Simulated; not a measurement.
Species: calcium atom, Ca, charge 0, multiplicity 1.

Basis-set convergence of Hartree-Fock and MP2 correlation energies (hartree) with the program. Correlated levels leave the core frozen unless marked. No spin-orbit coupling. The frozen core is the preceding noble-gas configuration, with the filled d and f shells of earlier blocks. The outer core of K, Ca and their heavier congeners is not correlated, a term that matters for these elements. Non-relativistic.

The Hartree-Fock reference is unstable (checked in the largest basis), which strains HF and MP2. 

```json
[
 {"basis": "def2-SVP", "functions": "24", "E(HF)": "-676.66070", "E(corr, MP2)": "-0.01726"},
 {"basis": "def2-TZVPP", "functions": "36", "E(HF)": "-676.74580", "E(corr, MP2)": "-0.01852"},
 {"basis": "def2-QZVPP", "functions": "70", "E(HF)": "-676.75791", "E(corr, MP2)": "-0.02024"}
]
```

Extrapolating the two largest sets (X = 3 and 4) as X^-3: E(corr) = (64·(-0.02024) - 27·(-0.01852))/37 = -0.0215 Eh, an estimate of the basis-set limit. The largest set recovers 94.2 % of it, the smallest 80.3 %.
